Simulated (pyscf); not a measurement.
# Routes from `[OH][SiH2][F]`

Candidate steps break at most two bonds and form at most two. Each was searched with GFN2-xTB (tblite) first. Single points on ωB97X-D3(BJ)/def2-SVP structures (PySCF, gas phase). MP2 and CC: frozen core, UHF for open shells. ΔMP2 is the change of the MP2 total energy from the triple- to the quadruple-zeta basis. Energies: CCSD(T)/def2-TZVPP + ΔMP2(QZVPP), kJ/mol, from the reactant's lowest minimum found, singlet surface.

```json
[
 {"products": "F–SiH: [singlet] + H₂O", "type": "1,1-elimination", "ΔE‡": "360.5", "ΔE": "+310.9", "ΔG‡ 298 K": "349.0", "ΔG‡ 900 K": "348.0", "ν‡ (cm⁻¹)": "1585i"},
 {"products": "HO–SiH₂–F", "type": "concerted two-bond exchange", "ΔE‡": "567.9", "ΔE": "0.0", "ΔG‡ 298 K": "545.9", "ΔG‡ 900 K": "552.7", "ν‡ (cm⁻¹)": "1934i"}
]
```

Row 1: On the product side the descent ends in an adduct with a O–Si contact, 69.8 kJ/mol under the separated species and 105.6 kJ/mol under the saddle at ωB97X-D3(BJ)/def2-TZVP. 

Candidates for which no direct saddle was found, with how the search ended (this doesn't prove that none exists):
- O=SiH₂ + HF: saddle search did not converge

Under both barriers in the table (the one for HF loss is unknown) lies the exit to O=SiH–F + H₂ (barrier +276.2 kJ/mol at ωB97M-D3(BJ)). Plain bond fissions and candidates not yet searched are not listed, and one of them may be faster. Each barrier is that of the saddle found; lower ones may exist. A restricted solution here is unstable towards spin polarisation, so biradical character is likely and single-reference numbers are less safe. The CCSD(T) − MP2 part came from the unnamed code, without density fitting, on the same reference.
